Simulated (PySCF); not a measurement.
Ranking problems on computed properties.

Each SMILES stands for a single optimised conformer of the isolated species, non-relativistic unless stated; the electronic structure was computed with PySCF and density fitting.

The conformers computed, where there is a choice (atom-mapped SMILES and torsion angles):
- `[O:1]=[C:2]([Cl:3])[c:4]1[s:5][cH:6][cH:7][c:8]1[F:9]`: O1–C2–C4–S5 180°
- `[CH3:1][CH2:2][CH2:3][CH2:4][C:5](=[O:6])[F:7]`: C1–C2–C3–C4 178°, C2–C3–C4–C5 63°, C3–C4–C5–O6 -120°
- `[CH2:1]=[C:2]=[C:3]([CH3:4])[SiH2:5][CH2:6][CH3:7]`: C2–C3–Si5–C6 7°, C3–Si5–C6–C7 177°
- `[NH2:1][c:2]1[cH:3][cH:4][cH:5][cH:6][cH:7]1`: H–N1–C2–C3 -161°, H–N1–C2–C3 -22°
- `[CH2:1]=[CH:2][CH2:3]/[CH:4]=[CH:5]\[C:6]#[N:7]`: C1–C2–C3–C4 113°, C2–C3–C4–C5 116°

(1) Rank by dipole moment, lowest first (CAM-B3LYP/def2-SVPD at GFN2-xTB geometries).
A. `c1ccc(C)nc1`
B. `Cc1cccnc1`
C. `O=C=C=C=O`
D. `CCCCC(=O)F`
E. `[SiH3]c1ccco1`
F. `O=C(Cl)c1sccc1F`

(2) Rank by lowest singlet excitation, highest first (TDDFT CAM-B3LYP/def2-SVPD at GFN2-xTB geometries).
A. `CCCCC(=O)F`
B. `O=C=C=C=O`
C. `O=C(Cl)c1sccc1F`
D. `C=C=C(C)[SiH2]CC`
E. `c1nccc(c1)C`
F. `Nc1ccccc1`

(3) Give the two extremes of that set as wavelengths.

(4) Rank by HOMO energy, highest first (CAM-B3LYP/def2-SVPD at GFN2-xTB geometries).
A. `C(=O)=C=C=O`
B. `CCCCC(=O)F`
C. `Nc1ccccc1`
D. `c1nccc(C)c1`
E. `C=CC/C=C\C#N`
F. `C=C=C(C)[SiH2]CC`
G. `[SiH3]c1ccco1`

(5) Rank by HOMO–LUMO gap, highest first (CAM-B3LYP/def2-SVPD at GFN2-xTB geometries).
A. `C=C=C(C)[SiH2]CC`
B. `O=C(Cl)C1=C(F)C=CS1`
C. `Cc1ccncc1`
D. `Nc1ccccc1`
E. `C(C)CCC(F)=O`
F. `[SiH3]C1=CC=CO1`
G. `n1c(cccc1)C`

(6) Rank by smallest rotational constant, lowest first (GFN2-xTB).
A. `O=C=C=C=O`
B. `CCCCC(=O)F`
C. `c1cc(ccn1)C`
D. `[SiH3]c1ccco1`
E. `Fc1c(scc1)C(=O)Cl`

(7) Rank by static isotropic polarisability, highest first (CAM-B3LYP/def2-SVPD at GFN2-xTB geometries).
A. `O=C(c1c(ccs1)F)Cl`
B. `FC(=O)CCCC`
C. `Cc1ccncc1`
D. `Nc1ccccc1`

(8) Give the two extremes of that set as polarisability volumes in Å³.

Answers

(1) C (0.00 D), E (0.91 D), A (1.98 D), B (2.51 D), D (3.27 D), F (4.93 D).

(2) A (6.01 eV), D (5.80 eV), E (5.17 eV), F (4.93 eV), C (4.69 eV), B (4.35 eV).

(3) `O=C=C=C=O`: 285 nm; `CCCCC(=O)F`: 206 nm.

(4) C (-7.12 eV), G (-7.98 eV), F (-8.58 eV), D (-8.72 eV), E (-9.18 eV), A (-9.74 eV), B (-10.42 eV).

(5) E (11.00 eV), A (9.75 eV), C (9.16 eV), G (8.98 eV), F (8.81 eV), D (8.13 eV), B (7.67 eV).

(6) E (0.678 GHz), B (1.335 GHz), D (1.648 GHz), C (1.814 GHz), A (2.229 GHz).

(7) A (93.3 au), D (77.1 au), C (73.4 au), B (63.8 au).

(8) `CCCCC(=O)F`: 9.46 Å³; `O=C(Cl)c1sccc1F`: 13.83 Å³.

Run times: 10 timed runs behind this (TDDFT CAM-B3LYP/def2-SVPD; inputs of 5 to 19 atoms) took 3.9 s to 2.2 min of wall time each (median 31 s), on one thread of Arm Neoverse V2 or Intel Xeon Platinum 8259CL (where recorded). Some hosts were shared, so the times are rough.
